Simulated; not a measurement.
Orbital energy against energy difference: ionisation energy by orbital energies and by energy differences in the cc-pvdz basis, for LiF, spin multiplicity 1. Computed by a small program with PySCF. The cation is unrestricted; errors are against CCSD(T) in this basis, not against experiment.

Geometry (angstrom):
```
atom       x       y       z
Li    0.0000  0.0000  0.0000
F     0.0000  0.0000  1.4260
```

CCSD(T) difference in the same basis = 11.4911 eV

IP-EOM-CCSD = 11.4050 eV

First vertical ionisation energy (eV):
```
method     -e(HOMO)  E(cation) - E  error of -e(HOMO)  error of the difference
HF          13.1506       9.993839             1.6595                  -1.4973
LDA          6.4218      12.616704            -5.0693                   1.1256
B3LYP        7.8707      12.073890            -3.6204                   0.5828
PBE0         8.1116      11.849112            -3.3795                   0.3580
CAM-B3LYP    9.7386      12.079504            -1.7525                   0.5884
LC-wPBE     11.0263      12.077854            -0.4648                   0.5867
```

Estimate the missing row, method = PBE.

Computed row:
```
method  -e(HOMO)  E(cation) - E  error of -e(HOMO)  error of the difference
PBE       6.2408      12.143643            -5.2504                   0.6525
```

Koopmans errs by +1.66 eV and Delta-HF by -1.50 eV: relaxation, 3.16 eV, lowers the value and the missing correlation difference works against it. The PBE level is off by -5.3 eV through the wrong tail of its potential, though its energy difference is off by +0.65 eV; exact exchange deepens the level, and among the orbital energies LC-wPBE comes closest; among the differences PBE0 does.

Cost: the run behind this (2 atoms in its input) took 16 s of wall time on one thread of Intel Xeon at 2.6 GHz. The host was shared, so the time is rough.
